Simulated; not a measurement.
Zinc-blende HgS (metastable phase) was calculated with r²SCAN0 (plane waves, PAW).

Numerical settings: plane-wave cutoff 520 eV, 8×8×8 k mesh, Fermi–Dirac smearing 0.01 eV, scalar-relativistic PAW data made under PBE.

Response to compression and expansion:

```json
[
 {"V (Å³/atom)": "24.263", "P (GPa)": "3.73", "direct gap at Γ (eV)": "1.207"},
 {"V (Å³/atom)": "24.902", "P (GPa)": "1.73", "direct gap at Γ (eV)": "1.161"},
 {"V (Å³/atom)": "25.489", "P (GPa)": "0.12", "direct gap at Γ (eV)": "1.119"},
 {"V (Å³/atom)": "26.179", "P (GPa)": "-1.51", "direct gap at Γ (eV)": "1.068"},
 {"V (Å³/atom)": "26.817", "P (GPa)": "-2.82", "direct gap at Γ (eV)": "1.021"}
]
```

A straight line through the gaps at Γ against ln V gives a volume deformation potential dE_g(Γ)/d ln V of -1.9 eV: the gap at Γ widens under compression.

Spin–orbit coupling is not included.
